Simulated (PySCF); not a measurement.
PySCF input for CH₃, SMILES [CH3], multiplicity 2, M06-2X/def2-TZVPD. Geometry: B3LYP-D3(BJ)/def2-TZVPD. The isomer is the one that the SMILES or the coordinates give; other isomers of the formula were not compared.

```python
import numpy as np
from pyscf import gto, scf, dft, lo
from pyscf.data import radii
from pyscf.prop.polarizability import uks as pol

mol = gto.M(
    atom='''
    C     0.00000000    0.00000000    0.00000000
    H     1.07902583    0.00000000    0.00000000
    H    -0.53951292   -0.93446378    0.00000000
    H    -0.53951291    0.93446378    0.00000000
    ''',
    basis='def2-TZVPD',
    charge=0,
    spin=1,
    max_memory=1600,
    verbose=4,
)
mf = dft.UKS(mol, xc='m06-2x').density_fit(auxbasis='def2-universal-jkfit')
mf.grids.level = 4
mf.conv_tol = 1e-10
mf.max_cycle = 100
mf.kernel()
fine, coarse = mf.grids, dft.Grids(mol).set(level=1).build(with_non0tab=True)
for _ in range(3):  # follow internal instabilities
    mf.grids = coarse
    mo, _, stable, _ = mf.stability(return_status=True, nroots=4)
    mf.grids = fine
    if stable:
        break
    mf.kernel(mf.make_rdm1(mo, mf.mo_occ))
mf.analyze()

# [left out here: the lines that compute and print the populations, bond orders and multipoles]
```

Program output:

```
[...]
  alpha nocc = 5  HOMO = -0.286813291998914  LUMO = 0.0214270035192676
  beta  nocc = 4  HOMO = -0.477639223064875  LUMO = -0.0391873830869507
  HOMO = -0.286813291999  LUMO = -0.039187383087  gap/eV = 6.73824
Extra cycle  E= -39.8242014512415  delta_E= -2.49e-13  |g|= 1.99e-07  |ddm|= 2.08e-06
converged SCF energy = -39.8242014512415  <S^2> = 0.75477706  2S+1 = 2.0047714
tot grids = 12600
uhf_internal: lowest eigs of H = [0.42204299 0.48827884 0.49327324 0.57277195]
<class 'pyscf.df.df_jk.DFUKS'> wavefunction is stable in the internal stability analysis
**** SCF Summaries ****
Total Energy =                         -39.824201451241485
Nuclear Repulsion Energy =               9.677017289520476
One-electron Energy =                  -71.634920055205114
Two-electron Energy =                   22.133701314443151
Two-electron Coulomb Energy =           28.597925783486822
DFT Exchange-Correlation Energy =       -6.464224469043671
HOMO-LUMO gap [eV] =                     6.738244195956802
**** MO energy ****
                             alpha | beta                alpha | beta
MO #1   energy= -10.5448883615402  | -10.5379704680621  occ= 1 | 1
MO #2   energy= -0.777555912879361 | -0.72939010060967  occ= 1 | 1
MO #3   energy= -0.490378176963341 | -0.477639366036694 occ= 1 | 1
MO #4   energy= -0.490376393891748 | -0.477639223064875 occ= 1 | 1
MO #5   energy= -0.286813291998914 | -0.0391873830869507 occ= 1 | 0
MO #6   energy= 0.0320752679469827 | 0.0214270035192676 occ= 0 | 0
MO #7   energy= 0.107445707301837  | 0.105741559657655  occ= 0 | 0
MO #8   energy= 0.107446127082027  | 0.105741813726993  occ= 0 | 0
MO #9   energy= 0.153974629997558  | 0.123154651218399  occ= 0 | 0
MO #10  energy= 0.15397509680227   | 0.144663462200887  occ= 0 | 0
MO #11  energy= 0.156715758814736  | 0.144663568482668  occ= 0 | 0
MO #12  energy= 0.202672296562902  | 0.182877014906563  occ= 0 | 0
MO #13  energy= 0.222011010643832  | 0.182877245987701  occ= 0 | 0
MO #14  energy= 0.222011074517339  | 0.207007453085975  occ= 0 | 0
MO #15  energy= 0.259278019127191  | 0.25146817584822   occ= 0 | 0
MO #16  energy= 0.310797952383218  | 0.294828146701334  occ= 0 | 0
MO #17  energy= 0.312645933437058  | 0.302908450929333  occ= 0 | 0
MO #18  energy= 0.320686414214857  | 0.311268564087373  occ= 0 | 0
MO #19  energy= 0.320686921277112  | 0.311268579470871  occ= 0 | 0
MO #20  energy= 0.354128293328355  | 0.327045796020876  occ= 0 | 0
MO #21  energy= 0.354128454388523  | 0.327047892155246  occ= 0 | 0
MO #22  energy= 0.425783723836718  | 0.376323649439943  occ= 0 | 0
MO #23  energy= 0.425784204439965  | 0.407878857211474  occ= 0 | 0
MO #24  energy= 0.448487609897309  | 0.407879388121682  occ= 0 | 0
MO #25  energy= 0.465046457659442  | 0.43063724858343   occ= 0 | 0
MO #26  energy= 0.476518522749114  | 0.430638434402501  occ= 0 | 0
MO #27  energy= 0.476518800289864  | 0.453062903599516  occ= 0 | 0
MO #28  energy= 0.737517370861655  | 0.724105227493265  occ= 0 | 0
MO #29  energy= 0.758204217222223  | 0.76065102692801   occ= 0 | 0
MO #30  energy= 0.75820600975575   | 0.760656536334682  occ= 0 | 0
MO #31  energy= 0.841639609417864  | 0.852080731760362  occ= 0 | 0
MO #32  energy= 0.84164186711843   | 0.85208598401144   occ= 0 | 0
MO #33  energy= 0.977676475708354  | 0.971623737100291  occ= 0 | 0
MO #34  energy= 0.977678833161842  | 0.971628302553485  occ= 0 | 0
MO #35  energy= 1.03186916774258   | 1.0352629944655    occ= 0 | 0
MO #36  energy= 1.48098452713718   | 1.53575168029392   occ= 0 | 0
MO #37  energy= 1.6090963392347    | 1.6218405343549    occ= 0 | 0
MO #38  energy= 1.63954093782114   | 1.65479734630407   occ= 0 | 0
MO #39  energy= 1.79856431980743   | 1.81441581232136   occ= 0 | 0
MO #40  energy= 1.79856772556597   | 1.81442252522397   occ= 0 | 0
MO #41  energy= 1.90261095928329   | 1.92356917842242   occ= 0 | 0
MO #42  energy= 1.94686164919804   | 1.95777049851575   occ= 0 | 0
MO #43  energy= 1.94687309595057   | 1.95780776174786   occ= 0 | 0
MO #44  energy= 2.20468615642218   | 2.21678973178808   occ= 0 | 0
MO #45  energy= 2.20468734369405   | 2.21678993189746   occ= 0 | 0
MO #46  energy= 2.20717967567197   | 2.22349114070289   occ= 0 | 0
MO #47  energy= 2.4761611033391    | 2.48998777693597   occ= 0 | 0
MO #48  energy= 2.47616521873638   | 2.49002081839427   occ= 0 | 0
MO #49  energy= 2.62918707623095   | 2.649901052979     occ= 0 | 0
MO #50  energy= 2.62920068880762   | 2.6499647632279    occ= 0 | 0
MO #51  energy= 2.6587299601043    | 2.71532283126971   occ= 0 | 0
MO #52  energy= 3.05205940176947   | 3.12666829026072   occ= 0 | 0
MO #53  energy= 3.05206291739119   | 3.1266698305626    occ= 0 | 0
MO #54  energy= 3.12545764769268   | 3.18994150466765   occ= 0 | 0
MO #55  energy= 3.13954845339393   | 3.19281111473717   occ= 0 | 0
MO #56  energy= 3.1395493823601    | 3.19282241902566   occ= 0 | 0
MO #57  energy= 3.26658503609647   | 3.32420311626928   occ= 0 | 0
MO #58  energy= 3.26659376612504   | 3.32422320937626   occ= 0 | 0
MO #59  energy= 3.51765837054429   | 3.60060938000098   occ= 0 | 0
MO #60  energy= 3.65193133941484   | 3.6999056874744    occ= 0 | 0
MO #61  energy= 4.1784579026515    | 4.23371264228679   occ= 0 | 0
MO #62  energy= 4.17850179441524   | 4.23391134315997   occ= 0 | 0
MO #63  energy= 4.62688781128488   | 4.71387882332819   occ= 0 | 0
MO #64  energy= 22.221207300467    | 22.232852986401    occ= 0 | 0

To work with the spin densities directly, `use mulliken_meta_spin()` only printing them here.

 ** Mulliken spin pop alpha/beta on meta-lowdin orthogonal AOs **
 ** Mulliken Spin Density (per AO)  **
spin_pop of  0 C 1s        0.00000
spin_pop of  0 C 2s        0.04643
spin_pop of  0 C 3s       -0.00029
spin_pop of  0 C 4s        0.00006
spin_pop of  0 C 5s        0.00000
spin_pop of  0 C 6s        0.00000
spin_pop of  0 C 2px       0.03042
spin_pop of  0 C 2py       0.03042
spin_pop of  0 C 2pz       0.98018
spin_pop of  0 C 3px       0.00041
spin_pop of  0 C 3py       0.00041
spin_pop of  0 C 3pz       0.00894
spin_pop of  0 C 4px       0.00003
spin_pop of  0 C 4py       0.00003
spin_pop of  0 C 4pz       0.00039
spin_pop of  0 C 3dxy     -0.00015
spin_pop of  0 C 3dyz      0.00000
spin_pop of  0 C 3dz^2    -0.00133
spin_pop of  0 C 3dxz      0.00000
spin_pop of  0 C 3dx2-y2   -0.00015
spin_pop of  0 C 4dxy     -0.00002
spin_pop of  0 C 4dyz      0.00000
spin_pop of  0 C 4dz^2    -0.00003
spin_pop of  0 C 4dxz      0.00000
spin_pop of  0 C 4dx2-y2   -0.00002
spin_pop of  0 C 5dxy      0.00002
spin_pop of  0 C 5dyz      0.00000
spin_pop of  0 C 5dz^2    -0.00003
spin_pop of  0 C 5dxz      0.00000
spin_pop of  0 C 5dx2-y2    0.00002
spin_pop of  0 C 4f-3     -0.00000
spin_pop of  0 C 4f-2      0.00000
spin_pop of  0 C 4f-1      0.00000
spin_pop of  0 C 4f+0      0.00012
spin_pop of  0 C 4f+1      0.00000
spin_pop of  0 C 4f+2      0.00000
spin_pop of  0 C 4f+3      0.00006
spin_pop of  1 H 1s       -0.03560
spin_pop of  1 H 2s       -0.00003
spin_pop of  1 H 3s        0.00016
spin_pop of  1 H 2px      -0.00002
spin_pop of  1 H 2py       0.00002
spin_pop of  1 H 2pz       0.00196
spin_pop of  1 H 3px      -0.00005
spin_pop of  1 H 3py       0.00011
spin_pop of  1 H 3pz       0.00149
spin_pop of  2 H 1s       -0.03561
spin_pop of  2 H 2s       -0.00003
spin_pop of  2 H 3s        0.00016
spin_pop of  2 H 2px       0.00001
spin_pop of  2 H 2py      -0.00001
spin_pop of  2 H 2pz       0.00196
spin_pop of  2 H 3px       0.00007
spin_pop of  2 H 3py      -0.00001
spin_pop of  2 H 3pz       0.00149
spin_pop of  3 H 1s       -0.03561
spin_pop of  3 H 2s       -0.00003
spin_pop of  3 H 3s        0.00016
spin_pop of  3 H 2px       0.00001
spin_pop of  3 H 2py      -0.00001
spin_pop of  3 H 2pz       0.00196
spin_pop of  3 H 3px       0.00007
spin_pop of  3 H 3py      -0.00001
spin_pop of  3 H 3pz       0.00149
 ** Mulliken Spin Density (per atom)  **
spin density of  0 C =      1.09592
spin density of  1 H =     -0.03197
spin density of  2 H =     -0.03198
spin density of  3 H =     -0.03198
 ** Mulliken pop alpha/beta on meta-lowdin orthogonal AOs **
 ** Mulliken pop       alpha | beta **
pop of  0 C 1s        0.99997 | 0.99997
pop of  0 C 2s        0.57164 | 0.52521
pop of  0 C 3s        0.00130 | 0.00159
pop of  0 C 4s        0.00038 | 0.00032
pop of  0 C 5s        0.00001 | 0.00001
pop of  0 C 6s        0.00000 | 0.00000
pop of  0 C 2px       0.58297 | 0.55255
pop of  0 C 2py       0.58297 | 0.55255
pop of  0 C 2pz       0.98018 | 0.00000
pop of  0 C 3px       0.00155 | 0.00114
pop of  0 C 3py       0.00155 | 0.00114
pop of  0 C 3pz       0.00894 | 0.00000
pop of  0 C 4px       0.00003 | 0.00000
pop of  0 C 4py       0.00003 | 0.00000
pop of  0 C 4pz       0.00039 | 0.00000
pop of  0 C 3dxy      0.00070 | 0.00085
pop of  0 C 3dyz      0.00000 | 0.00000
pop of  0 C 3dz^2     0.00058 | 0.00191
pop of  0 C 3dxz      0.00000 | 0.00000
pop of  0 C 3dx2-y2    0.00070 | 0.00085
pop of  0 C 4dxy      0.00013 | 0.00016
pop of  0 C 4dyz      0.00000 | 0.00000
pop of  0 C 4dz^2     0.00003 | 0.00006
pop of  0 C 4dxz      0.00000 | 0.00000
pop of  0 C 4dx2-y2    0.00013 | 0.00016
pop of  0 C 5dxy      0.00006 | 0.00004
pop of  0 C 5dyz      0.00000 | 0.00000
pop of  0 C 5dz^2     0.00011 | 0.00013
pop of  0 C 5dxz      0.00000 | 0.00000
pop of  0 C 5dx2-y2    0.00006 | 0.00004
pop of  0 C 4f-3      0.00000 | 0.00000
pop of  0 C 4f-2      0.00000 | 0.00000
pop of  0 C 4f-1      0.00015 | 0.00015
pop of  0 C 4f+0      0.00012 | 0.00000
pop of  0 C 4f+1      0.00015 | 0.00015
pop of  0 C 4f+2      0.00000 | 0.00000
pop of  0 C 4f+3      0.00054 | 0.00049
pop of  1 H 1s        0.41324 | 0.44884
pop of  1 H 2s        0.00230 | 0.00232
pop of  1 H 3s        0.00144 | 0.00128
pop of  1 H 2px       0.00051 | 0.00054
pop of  1 H 2py       0.00015 | 0.00013
pop of  1 H 2pz       0.00196 | 0.00000
pop of  1 H 3px       0.00007 | 0.00012
pop of  1 H 3py       0.00038 | 0.00027
pop of  1 H 3pz       0.00149 | 0.00000
pop of  2 H 1s        0.41323 | 0.44885
pop of  2 H 2s        0.00230 | 0.00232
pop of  2 H 3s        0.00144 | 0.00128
pop of  2 H 2px       0.00024 | 0.00023
pop of  2 H 2py       0.00042 | 0.00044
pop of  2 H 2pz       0.00196 | 0.00000
pop of  2 H 3px       0.00030 | 0.00023
pop of  2 H 3py       0.00015 | 0.00016
pop of  2 H 3pz       0.00149 | 0.00000
pop of  3 H 1s        0.41323 | 0.44885
pop of  3 H 2s        0.00230 | 0.00232
pop of  3 H 3s        0.00144 | 0.00128
pop of  3 H 2px       0.00024 | 0.00023
pop of  3 H 2py       0.00042 | 0.00044
pop of  3 H 2pz       0.00196 | 0.00000
pop of  3 H 3px       0.00030 | 0.00023
pop of  3 H 3py       0.00015 | 0.00016
pop of  3 H 3pz       0.00149 | 0.00000
In total             5.00000 | 4.00000
 [note: PySCF takes these on meta-Lowdin orbitals]
 ** Mulliken atomic charges   ( Nelec_alpha | Nelec_beta ) **
charge of  0C =     -0.37488  (     3.73540      2.63948 )
charge of  1H =      0.12496  (     0.42153      0.45350 )
charge of  2H =      0.12496  (     0.42153      0.45351 )
charge of  3H =      0.12496  (     0.42153      0.45351 )
Dipole moment(X, Y, Z, Debye):  0.00002,  0.00000,  0.00000
Mulliken charges [-0.9723  0.3241  0.3241  0.3241] spin [0.9909 0.003  0.0031 0.0031]
lowdin charges [ 0.0628 -0.0209 -0.0209 -0.0209] spin [0.8363 0.0546 0.0546 0.0546]
meta_lowdin charges [-0.3749  0.125   0.125   0.125 ] spin [ 1.0959 -0.032  -0.032  -0.032 ]
bond order C1-H2: Mayer 0.847, Wiberg (Lowdin) 1.103
bond order C1-H3: Mayer 0.847, Wiberg (Lowdin) 1.103
bond order H2-H3: Mayer 0.006, Wiberg (Lowdin) 0.153
bond order C1-H4: Mayer 0.847, Wiberg (Lowdin) 1.103
bond order H2-H4: Mayer 0.006, Wiberg (Lowdin) 0.153
bond order H3-H4: Mayer 0.006, Wiberg (Lowdin) 0.153
dipole / D [0. 0. 0.] traceless quadrupole (Buckingham) / D A [[ 0.9617  0.      0.    ]
 [ 0.      0.9616 -0.    ]
 [ 0.     -0.     -1.9232]]
ESP charges [-0.6782  0.2258  0.2262  0.2262]
Isotropic polarizability 16.1031390401
Polarizability anisotropy 0.534605189642
```

The run converged.

Cost: roughly 22 core-seconds.
